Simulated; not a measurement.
Molecular dynamics of BH7NP

Input file:

```yaml
crystal:
  periodic: [false, false, false]
  atoms:
    - { symbol: B, position_ang: [0.047325, -0.611989, 0.412459] }
    - { symbol: "N", position_ang: [1.134271, 0.427794, 0.757914] }
    - { symbol: H, position_ang: [0.418037, -1.576362, -0.225866] }
    - { symbol: H, position_ang: [-0.836899, -0.718766, 1.238984] }
    - { symbol: H, position_ang: [0.234026, 0.823277, -0.208755] }
    - { symbol: P, position_ang: [-1.07886, 0.698871, -1.301503] }
    - { symbol: H, position_ang: [2.095532, 0.274425, 0.443774] }
    - { symbol: H, position_ang: [1.090076, 0.914388, 1.656505] }
    - { symbol: H, position_ang: [-0.859594, -0.440181, -2.138279] }
    - { symbol: H, position_ang: [-2.244014, 0.208542, -0.635135] }
basis:
  gaussian: { orbitals: def2-SVP }
hamiltonian:
  xc: pbe
md:
  timestep: 0.5
  n_steps: 200
  ensemble: nve
  temperature: 100.0
  initial_velocities: maxwell_boltzmann
  seed: 4738
```

Launched with:

```bash
$ dft run input.yaml --threads 2 --pin off --max-ram 3072MiB --backend cpu --events-out ev --progress --plain --runs-dir out
```

It starts at the highest image of a converged band. Of that band: Neighbouring images differ by up to 1.4 eV, so the band resolves the path poorly. A vibrational analysis at the climbing image gives one clearly imaginary mode, 1244i cm⁻¹: a first-order saddle point.

Output, in part (one step line in 3, the closing report, with atoms numbered from 0):

```
md step     0: t =     0.00 fs  T =   100.0 K  F+E_penalty+E_count = -11555.60099806 eV  E_kin = 0.103408 eV  conserved = -11555.49759006 eV  (26 SCF iters)
md step     3: t =     1.50 fs  T =    90.7 K  F+E_penalty+E_count = -11555.59124241 eV  E_kin = 0.093746 eV  conserved = -11555.49749599 eV  (31 SCF iters)
md step     6: t =     3.00 fs  T =    73.8 K  F+E_penalty+E_count = -11555.57362592 eV  E_kin = 0.076267 eV  conserved = -11555.49735847 eV  (31 SCF iters)
md step     9: t =     4.50 fs  T =    65.6 K  F+E_penalty+E_count = -11555.56525852 eV  E_kin = 0.067881 eV  conserved = -11555.49737756 eV  (31 SCF iters)
md step    12: t =     6.00 fs  T =    65.1 K  F+E_penalty+E_count = -11555.56479676 eV  E_kin = 0.067343 eV  conserved = -11555.49745418 eV  (31 SCF iters)
md step    15: t =     7.50 fs  T =    63.7 K  F+E_penalty+E_count = -11555.56333436 eV  E_kin = 0.065913 eV  conserved = -11555.49742146 eV  (31 SCF iters)
md step    18: t =     9.00 fs  T =    65.3 K  F+E_penalty+E_count = -11555.56484718 eV  E_kin = 0.067531 eV  conserved = -11555.49731648 eV  (31 SCF iters)
md step    21: t =    10.50 fs  T =    83.1 K  F+E_penalty+E_count = -11555.58312743 eV  E_kin = 0.085885 eV  conserved = -11555.49724214 eV  (31 SCF iters)
md step    24: t =    12.00 fs  T =   127.1 K  F+E_penalty+E_count = -11555.62862141 eV  E_kin = 0.131396 eV  conserved = -11555.49722548 eV  (30 SCF iters)
md step    27: t =    13.50 fs  T =   200.9 K  F+E_penalty+E_count = -11555.70496028 eV  E_kin = 0.207752 eV  conserved = -11555.49720875 eV  (30 SCF iters)
md step    30: t =    15.00 fs  T =   308.1 K  F+E_penalty+E_count = -11555.81593633 eV  E_kin = 0.318626 eV  conserved = -11555.49731017 eV  (30 SCF iters)
md step    33: t =    16.50 fs  T =   438.2 K  F+E_penalty+E_count = -11555.95101868 eV  E_kin = 0.453142 eV  conserved = -11555.49787704 eV  (30 SCF iters)
md step    36: t =    18.00 fs  T =   552.2 K  F+E_penalty+E_count = -11556.06852393 eV  E_kin = 0.570995 eV  conserved = -11555.49752869 eV  (30 SCF iters)
md step    39: t =    19.50 fs  T =   693.8 K  F+E_penalty+E_count = -11556.21527737 eV  E_kin = 0.717435 eV  conserved = -11555.49784212 eV  (29 SCF iters)
md step    42: t =    21.00 fs  T =   814.4 K  F+E_penalty+E_count = -11556.34139460 eV  E_kin = 0.842171 eV  conserved = -11555.49922313 eV  (30 SCF iters)
md step    45: t =    22.50 fs  T =   798.0 K  F+E_penalty+E_count = -11556.32306576 eV  E_kin = 0.825168 eV  conserved = -11555.49789817 eV  (30 SCF iters)
md step    48: t =    24.00 fs  T =   789.7 K  F+E_penalty+E_count = -11556.31359567 eV  E_kin = 0.816569 eV  conserved = -11555.49702626 eV  (30 SCF iters)
md step    51: t =    25.50 fs  T =   904.5 K  F+E_penalty+E_count = -11556.43304020 eV  E_kin = 0.935353 eV  conserved = -11555.49768753 eV  (28 SCF iters)
md step    54: t =    27.00 fs  T =  1054.7 K  F+E_penalty+E_count = -11556.58995283 eV  E_kin = 1.090629 eV  conserved = -11555.49932364 eV  (27 SCF iters)
md step    57: t =    28.50 fs  T =  1074.4 K  F+E_penalty+E_count = -11556.60905709 eV  E_kin = 1.111039 eV  conserved = -11555.49801812 eV  (28 SCF iters)
md step    60: t =    30.00 fs  T =  1102.4 K  F+E_penalty+E_count = -11556.63774456 eV  E_kin = 1.139957 eV  conserved = -11555.49778733 eV  (28 SCF iters)
md step    63: t =    31.50 fs  T =  1153.5 K  F+E_penalty+E_count = -11556.69235973 eV  E_kin = 1.192802 eV  conserved = -11555.49955813 eV  (29 SCF iters)
md step    66: t =    33.00 fs  T =  1050.4 K  F+E_penalty+E_count = -11556.58413751 eV  E_kin = 1.086209 eV  conserved = -11555.49792885 eV  (29 SCF iters)
md step    69: t =    34.50 fs  T =   945.7 K  F+E_penalty+E_count = -11556.47517639 eV  E_kin = 0.977961 eV  conserved = -11555.49721499 eV  (28 SCF iters)
md step    72: t =    36.00 fs  T =   930.2 K  F+E_penalty+E_count = -11556.46036078 eV  E_kin = 0.961945 eV  conserved = -11555.49841605 eV  (28 SCF iters)
md step    75: t =    37.50 fs  T =   869.6 K  F+E_penalty+E_count = -11556.39851491 eV  E_kin = 0.899277 eV  conserved = -11555.49923795 eV  (28 SCF iters)
md step    78: t =    39.00 fs  T =   722.5 K  F+E_penalty+E_count = -11556.24406556 eV  E_kin = 0.747144 eV  conserved = -11555.49692175 eV  (27 SCF iters)
md step    81: t =    40.50 fs  T =   686.0 K  F+E_penalty+E_count = -11556.20848768 eV  E_kin = 0.709425 eV  conserved = -11555.49906297 eV  (28 SCF iters)
md step    84: t =    42.00 fs  T =   582.9 K  F+E_penalty+E_count = -11556.10146433 eV  E_kin = 0.602791 eV  conserved = -11555.49867375 eV  (28 SCF iters)
md step    87: t =    43.50 fs  T =   413.7 K  F+E_penalty+E_count = -11555.92492950 eV  E_kin = 0.427844 eV  conserved = -11555.49708527 eV  (28 SCF iters)
md step    90: t =    45.00 fs  T =   360.3 K  F+E_penalty+E_count = -11555.86971133 eV  E_kin = 0.372552 eV  conserved = -11555.49715924 eV  (28 SCF iters)
md step    93: t =    46.50 fs  T =   415.2 K  F+E_penalty+E_count = -11555.92796651 eV  E_kin = 0.429401 eV  conserved = -11555.49856600 eV  (27 SCF iters)
md step    96: t =    48.00 fs  T =   443.2 K  F+E_penalty+E_count = -11555.95598938 eV  E_kin = 0.458320 eV  conserved = -11555.49766975 eV  (29 SCF iters)
md step    99: t =    49.50 fs  T =   542.3 K  F+E_penalty+E_count = -11556.05829440 eV  E_kin = 0.560743 eV  conserved = -11555.49755094 eV  (29 SCF iters)
md step   102: t =    51.00 fs  T =   707.7 K  F+E_penalty+E_count = -11556.23122818 eV  E_kin = 0.731840 eV  conserved = -11555.49938863 eV  (29 SCF iters)
md step   105: t =    52.50 fs  T =   749.7 K  F+E_penalty+E_count = -11556.27338717 eV  E_kin = 0.775265 eV  conserved = -11555.49812233 eV  (29 SCF iters)
md step   108: t =    54.00 fs  T =   783.3 K  F+E_penalty+E_count = -11556.30713320 eV  E_kin = 0.809949 eV  conserved = -11555.49718425 eV  (29 SCF iters)
md step   111: t =    55.50 fs  T =   925.8 K  F+E_penalty+E_count = -11556.45514687 eV  E_kin = 0.957375 eV  conserved = -11555.49777159 eV  (28 SCF iters)
md step   114: t =    57.00 fs  T =  1105.8 K  F+E_penalty+E_count = -11556.64241299 eV  E_kin = 1.143445 eV  conserved = -11555.49896755 eV  (28 SCF iters)
md step   117: t =    58.50 fs  T =  1216.7 K  F+E_penalty+E_count = -11556.75584354 eV  E_kin = 1.258145 eV  conserved = -11555.49769883 eV  (28 SCF iters)
md step   120: t =    60.00 fs  T =  1358.7 K  F+E_penalty+E_count = -11556.90412636 eV  E_kin = 1.405044 eV  conserved = -11555.49908279 eV  (28 SCF iters)
md step   123: t =    61.50 fs  T =  1391.9 K  F+E_penalty+E_count = -11556.93945956 eV  E_kin = 1.439322 eV  conserved = -11555.50013748 eV  (29 SCF iters)
md step   126: t =    63.00 fs  T =  1184.2 K  F+E_penalty+E_count = -11556.72316999 eV  E_kin = 1.224537 eV  conserved = -11555.49863327 eV  (29 SCF iters)
md step   129: t =    64.50 fs  T =   903.4 K  F+E_penalty+E_count = -11556.43161001 eV  E_kin = 0.934156 eV  conserved = -11555.49745374 eV  (29 SCF iters)
md step   132: t =    66.00 fs  T =   696.0 K  F+E_penalty+E_count = -11556.21769053 eV  E_kin = 0.719713 eV  conserved = -11555.49797756 eV  (29 SCF iters)
md step   135: t =    67.50 fs  T =   515.5 K  F+E_penalty+E_count = -11556.03131741 eV  E_kin = 0.533108 eV  conserved = -11555.49820936 eV  (29 SCF iters)
md step   138: t =    69.00 fs  T =   376.2 K  F+E_penalty+E_count = -11555.88534818 eV  E_kin = 0.389003 eV  conserved = -11555.49634514 eV  (29 SCF iters)
md step   141: t =    70.50 fs  T =   440.8 K  F+E_penalty+E_count = -11555.95397809 eV  E_kin = 0.455836 eV  conserved = -11555.49814218 eV  (29 SCF iters)
md step   144: t =    72.00 fs  T =   541.1 K  F+E_penalty+E_count = -11556.05822785 eV  E_kin = 0.559526 eV  conserved = -11555.49870200 eV  (30 SCF iters)
md step   147: t =    73.50 fs  T =   582.0 K  F+E_penalty+E_count = -11556.09975007 eV  E_kin = 0.601827 eV  conserved = -11555.49792345 eV  (30 SCF iters)
md step   150: t =    75.00 fs  T =   641.8 K  F+E_penalty+E_count = -11556.16177528 eV  E_kin = 0.663685 eV  conserved = -11555.49809077 eV  (29 SCF iters)
md step   153: t =    76.50 fs  T =   697.8 K  F+E_penalty+E_count = -11556.22086041 eV  E_kin = 0.721589 eV  conserved = -11555.49927109 eV  (30 SCF iters)
md step   156: t =    78.00 fs  T =   639.6 K  F+E_penalty+E_count = -11556.15971258 eV  E_kin = 0.661437 eV  conserved = -11555.49827580 eV  (30 SCF iters)
md step   159: t =    79.50 fs  T =   577.6 K  F+E_penalty+E_count = -11556.09487762 eV  E_kin = 0.597326 eV  conserved = -11555.49755173 eV  (31 SCF iters)
md step   162: t =    81.00 fs  T =   593.0 K  F+E_penalty+E_count = -11556.11172943 eV  E_kin = 0.613166 eV  conserved = -11555.49856370 eV  (29 SCF iters)
md step   165: t =    82.50 fs  T =   578.5 K  F+E_penalty+E_count = -11556.09675938 eV  E_kin = 0.598264 eV  conserved = -11555.49849577 eV  (29 SCF iters)
md step   168: t =    84.00 fs  T =   536.5 K  F+E_penalty+E_count = -11556.05244832 eV  E_kin = 0.554834 eV  conserved = -11555.49761416 eV  (30 SCF iters)
md step   171: t =    85.50 fs  T =   562.8 K  F+E_penalty+E_count = -11556.07970349 eV  E_kin = 0.582006 eV  conserved = -11555.49769798 eV  (30 SCF iters)
md step   174: t =    87.00 fs  T =   648.6 K  F+E_penalty+E_count = -11556.16907878 eV  E_kin = 0.670697 eV  conserved = -11555.49838200 eV  (30 SCF iters)
md step   177: t =    88.50 fs  T =   738.9 K  F+E_penalty+E_count = -11556.26161147 eV  E_kin = 0.764112 eV  conserved = -11555.49749938 eV  (30 SCF iters)
md step   180: t =    90.00 fs  T =   907.8 K  F+E_penalty+E_count = -11556.43682959 eV  E_kin = 0.938706 eV  conserved = -11555.49812312 eV  (29 SCF iters)
md step   183: t =    91.50 fs  T =  1094.7 K  F+E_penalty+E_count = -11556.63110963 eV  E_kin = 1.131971 eV  conserved = -11555.49913828 eV  (29 SCF iters)
md step   186: t =    93.00 fs  T =  1172.7 K  F+E_penalty+E_count = -11556.71183306 eV  E_kin = 1.212667 eV  conserved = -11555.49916569 eV  (28 SCF iters)
md step   189: t =    94.50 fs  T =  1141.1 K  F+E_penalty+E_count = -11556.67847901 eV  E_kin = 1.180028 eV  conserved = -11555.49845089 eV  (28 SCF iters)
md step   192: t =    96.00 fs  T =  1077.5 K  F+E_penalty+E_count = -11556.61301977 eV  E_kin = 1.114207 eV  conserved = -11555.49881306 eV  (28 SCF iters)
md step   195: t =    97.50 fs  T =   962.3 K  F+E_penalty+E_count = -11556.49374226 eV  E_kin = 0.995062 eV  conserved = -11555.49868074 eV  (28 SCF iters)
md step   198: t =    99.00 fs  T =   814.3 K  F+E_penalty+E_count = -11556.34036138 eV  E_kin = 0.842068 eV  conserved = -11555.49829377 eV  (29 SCF iters)
md step   200: t =   100.00 fs  T =   726.7 K  F+E_penalty+E_count = -11556.24941479 eV  E_kin = 0.751455 eV  conserved = -11555.49795977 eV  (28 SCF iters)
Total energy: -11556.24944842 eV, -424.6843341222 hartree
Atom 0 at    -0.223454    -0.390855     0.246602 Å, force     1.125518    -0.958398     1.086895 eV/Å
Atom 1 at     1.222862     0.495553     0.766499 Å, force    -1.929577    -0.275589    -1.947025 eV/Å
Atom 2 at     0.334986    -1.419149    -0.091389 Å, force    -0.074040    -0.284261    -0.302490 eV/Å
Atom 3 at    -0.699919    -0.584955     1.347474 Å, force    -0.700144     0.180469     0.040182 eV/Å
Atom 4 at     0.871127     1.405775     1.026638 Å, force     0.345626     0.778833     0.745494 eV/Å
Atom 5 at    -1.056601     0.582807    -1.233861 Å, force     0.087141     0.017667    -1.152631 eV/Å
Atom 6 at     1.756347     0.593368    -0.074068 Å, force     0.463869     0.637076    -1.481126 eV/Å
Atom 7 at     1.913282     0.051997     1.331698 Å, force     0.246700    -0.607273     1.786918 eV/Å
Atom 8 at    -0.913796    -0.425050    -2.272127 Å, force     1.030612     0.258849    -0.024053 eV/Å
Atom 9 at    -2.375984     0.116669    -1.556126 Å, force    -0.595705     0.252628     1.247836 eV/Å
Dipole moment:     0.901615     0.316093     0.451907 e Å
```

All steps were run. The conserved energy stayed within 0.27 meV per atom of its start (net change -0.037 meV per atom), so the integration is sound. The kinetic energy rose, since the run started high on the potential surface and went downhill. A run of 0.1 ps of so small a system gives no equilibrium averages. The orbitals stay closed-shell, which can raise the energy where a bond breaks towards radicals; this wasn't checked here.

Between its relaxed ends the band would form B1–P6, N2–H5 and break H5–P6. These pairs go: B1–P6 2.43 → 1.96 Å, N2–H5 1.38 → 1.01 Å, H5–P6 1.71 → 3.08 Å. In the last frame they stand as after the step (other bonds may differ from the relaxed reactants and products). These pairs come and go: their bonding changes 5 times, last at 84 of 100 fs, so the outcome isn't settled. It ends as one piece, BH7NP. Pairs count as bonded within 1.25 times the sum of covalent radii (0.12 Å more for H–H).

Last frame:

```xyz
10
Properties=species:S:1:pos:R:3
B -0.224 -0.391 0.247
N 1.223 0.496 0.766
H 0.335 -1.419 -0.091
H -0.700 -0.585 1.347
H 0.871 1.406 1.027
P -1.057 0.583 -1.234
H 1.756 0.593 -0.074
H 1.913 0.052 1.332
H -0.914 -0.425 -2.272
H -2.376 0.117 -1.556
```

The run took 2.2 min on 2 threads of AMD EPYC 9R14 (Zen 4), with other jobs on the host, peak memory 0.13 GiB.
